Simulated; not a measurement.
## Cost against result

The pair of CH₂O (SMILES C=O, atoms 1–4) and CO₂ (SMILES O=C=O, atoms 5–7), both closed shells, in one local arrangement (a lower one may exist), relaxed at PBE0-D4/def2-TZVP:

```csv
atom,x (Å),y (Å),z (Å)
C1,0.0805,-0.1437,-1.4918
O2,0.8616,0.3443,-0.7264
H3,-0.8756,-0.5826,-1.1481
H4,0.2788,-0.1787,-2.5808
O5,0.8068,0.7095,2.4447
C6,-0.1088,0.1886,1.9709
O7,-1.0432,-0.3374,1.5315
```

Interaction energies are counterpoise-corrected; the time is that of the whole pair.

Basis: as named in each row; cores frozen in the correlated methods. B3LYP uses VWN-RPA correlation. Extrapolation: Hartree–Fock as exp(−7.88 √X), correlation as X^−2.97.

Times are rough, for one single point on 4 threads of a shared host (Arm Neoverse V1).

The estimate by CCSD(T) at an estimated basis limit (MP2 extrapolated from triple and quadruple zeta, plus CCSD(T) − MP2 in triple zeta) is -2.91 kcal/mol.

```csv
method,basis,time (s),interaction energy (kcal/mol),method less estimate
HF,STO-3G,under 1,-0.53,2.38
PBE-D4,STO-3G,under 1,-1.60,1.31
SPW92,def2-SVP,under 1,-4.00,-1.09
B3LYP-D4,6-31G,under 1,-3.49,-0.58
PBE-D4,def2-SVP,under 1,-2.62,0.29
PBE0-D4,def2-SVP,under 1,-2.84,0.07
PBE-D4,def2-TZVPPD,1,-2.74,0.17
revPBE-D4,def2-TZVPPD,1,-2.43,0.48
BLYP-D4,def2-TZVPPD,2,-2.64,0.26
CCSD(T),def2-SVP,2,-1.69,1.22
wB97M-V,def2-SVP,2,-3.02,-0.11
PBE0-D4,def2-TZVPPD,2,-2.83,0.08
B3LYP-D4,def2-TZVPPD,2,-2.94,-0.03
HSE06-D4,def2-TZVPPD,2,-2.80,0.10
r2SCAN-D4,def2-TZVPPD,3,-3.02,-0.12
B2PLYP,def2-TZVPPD,4,-2.04,0.87
wB97X-V,def2-TZVPPD,4,-3.03,-0.13
B97M-V,def2-TZVPPD,5,-2.91,0.00
wB97M-V,def2-TZVPPD,5,-3.03,-0.12
MP2,def2-QZVPPD,11,-2.64,0.26
CCSD(T),def2-TZVPPD,83,-2.60,0.31
```

The T1 diagnostic stays at or below 0.019.
